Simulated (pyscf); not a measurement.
H₃C–SnH₂• (SMILES [CH3][SnH2]) + CH₄ (SMILES C) → H₃C–SnH₃ (SMILES [CH3][SnH3]) + CH₃• (SMILES [CH3]), a hydrogen abstraction (doublet surface; C–H broken, H–Sn formed). PySCF, gas phase, ωB97X-D3(BJ)/def2-SVP geometries. Energies in kcal/mol from the separated reactants.

Small-basis levels: PySCF, no dispersion term, spherical d functions. AM1 to PM7: differences of heats of formation from MOPAC. Open shells are spin-unrestricted. 

| level | barrier | reaction energy |
|---|---|---|
| HF/6-31G*+LANL2DZ | [?] | +26.6 |
| MP2/6-31G*+LANL2DZ | 43.0 | +36.4 |
| SVWN5/6-31G*+LANL2DZ | 34.2 | +41.7 |
| BP86/6-31G*+LANL2DZ | 35.0 | +35.2 |
| PBE/6-31G*+LANL2DZ | 35.4 | +36.7 |
| B3LYP/LANL2DZ | 34.7 | +31.8 |
| M06-2X/6-31G*+LANL2DZ | 34.6 | +32.0 |
| B3LYP/6-311+G**+LANL2DZ | 34.0 | +30.6 |
| AM1 | 30.0 | +25.7 |
| PM3 | [?] | +31.9 |
| PM6 | 24.5 | +22.1 |
| PM7 | 37.2 | +33.1 |
| ωB97M-D3(BJ)/def2-TZVP | [?] | +33.0 |

Q: Some entries are withheld; supply them.

A: 
- HF/6-31G*+LANL2DZ, barrier: 37.3
- PM3, barrier: 30.2
- ωB97M-D3(BJ)/def2-TZVP, barrier: 36.3

Against the last row the barrier runs from -11.8 (PM6) to +6.7 kcal/mol (MP2/6-31G*+LANL2DZ). At SVWN5/6-31G*+LANL2DZ, BP86/6-31G*+LANL2DZ, PBE/6-31G*+LANL2DZ, PM3 this geometry lies under one side, so the entry may be no barrier of that level: it is a single point on another level's saddle. ωB97M-D3(BJ)/def2-TZVP has limits of its own. This is the saddle that the search found; another between the same sides may lie lower. The angle at the transferred H is 179°. Tin carries the def2 core potential in the geometries and the last row, and that of LANL2DZ in the small-basis rows, without spin-orbit coupling.
